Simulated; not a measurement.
**MoPt2: from a trial structure to a relaxed crystal**

Level of theory: DFT PBE, scalar-relativistic, plane waves, PAW.

MoPt2 was placed on the CaCl2 structure type (Pnnm, No. 58), with Mo in place of Ca, Pt in place of Cl, at a guessed volume.

The final relaxation ran on this input, with the default PAW datasets:

```yaml
crystal:
  lattice:
    - [-1.3505777928, 2.325198394, 3.8282207687]
    - [1.3505777928, -2.325198394, 3.8282207687]
    - [1.3505777928, 2.325198394, -3.8282207687]
  atoms:
    - { symbol: Mo, position: [0.0, 0.0, 0.0] }
    - { symbol: Pt, position: [0.6847985351, 0.1847985351, 0.5] }
    - { symbol: Pt, position: [0.3152014649, 0.8152014649, 0.5] }
basis:
  ecutwfc: 420
kpoints:
  mp_grid: { grid: [20, 20, 20] }
hamiltonian:
  xc: pbe
scf:
  occupations: { method: gaussian, width: 0.1 }
output:
  forces: true
  stress: true
  eigenvalues: true
relax:
  adjacent_minimum: "off"
  f_tol: 0.01
  max_steps: 80
  cell: { stress_tol: 0.05 }
```

Launched as:

```bash
dft run input.yaml --threads 1 --pin off --max-ram 2560MiB --backend cpu --events-out ev --progress --plain --runs-dir out
```

It took 10 min on 1 thread of Arm Neoverse V1 (shared host), peak memory 1.4 GiB.

End of the output:

```
SCF converged after 8 iterations
Free energy (F): -30002.358700 eV
Harris-Foulkes:  -30002.358700 eV  (|F-HF|=3.64e-12)
Internal energy: -30002.347333 eV  (E = F + TS)
E sigma→0 (E₀):  -30002.353017 eV
Entropy (-TS):   -0.011367 eV (-3.789 meV/atom)
Fermi energy:    21.398409 eV
--- Per-component energies (eV) ---
  E_band       = -388.352516
  E_kinetic    = 1715.599138
  E_local      = -4067.448750  (includes V_loc(G=0)·N_el)
  E_nonlocal   = 540.872481
  E_hartree    = 1489.438905
  E_xc         = -707.265894
  E_vxc        = -834.945904  (∫ρ·V_xc dr)
  E_paw        = -22109.062895  (= ΣΔE_a)
  E_vpaw       = -721.307721  (= ΣTr[D̂ρ^β])
  E_aug_tail   = 0.000429  (compensation charges beyond the density's cutoff)
  E_ewald      = -6864.480748
  E_smearing   = -0.011367  (= −TS)
  E_closure    =  0.000000  (closes the sum)
  Σ components = -30002.358700   (vs F -30002.358700, Δ=0.00e0)
--- Forces (eV/Å), atoms counted from 1 ---
  atom   1  Mo     0.00000000     0.00000000     0.00000000
  atom   2  Pt     0.00000000     0.00000000    -0.00009979
  atom   3  Pt     0.00000000     0.00000000     0.00009979
  max |Σ_I F_I| component: 0.00e0 eV/Å
--- Stress (GPa, compression-positive) ---
       -0.003832       0.000000       0.000000
        0.000000      -0.003669       0.000000
        0.000000       0.000000       0.001686
  P = ⅓ Tr σ = -0.0019 GPa (-0.019 kbar)
--- Relaxed structure (5 steps of the walk, 5 accepted, 1 SCFs on fresh bases) ---
  F+E_penalty+E_count = -30002.35870043 eV   max|allowed force component| = 9.979e-5 eV/Å   (the final SCF, on the basis selected at the relaxed cell)
  cell:  # Å, volume = 48.2687 Å³
    - [-1.360394, 2.322769, 3.818868]
    - [1.360394, -2.322769, 3.818868]
    - [1.360394, 2.322769, -3.818868]
  atoms:
    - { symbol: Mo, position: [0.000000, 0.000000, 0.000000] }
    - { symbol: Pt, position: [0.684690, 0.184690, 0.5] }
    - { symbol: Pt, position: [0.315310, 0.815310, 0.500000] }
```

Total energies depend on the potentials used, so only differences within one code and one set of settings carry meaning.

The result has space group Immm (No. 71). Around Mo lie 8 Pt at 2.72–2.77 Å and 2 Mo at 2.72 Å; around Pt lie 4 Mo at 2.72–2.77 Å and 7 Pt at 2.72–2.87 Å.

Against the elements it lies at -0.10 eV/atom. Energies over the elements count from the elements' standard structures at the same level, with no empirical corrections.

The k mesh leaves about 4 meV/atom of noise in metals. Spin–orbit coupling is left out.

Symmetry constrained the relaxation, so the result can be a saddle point.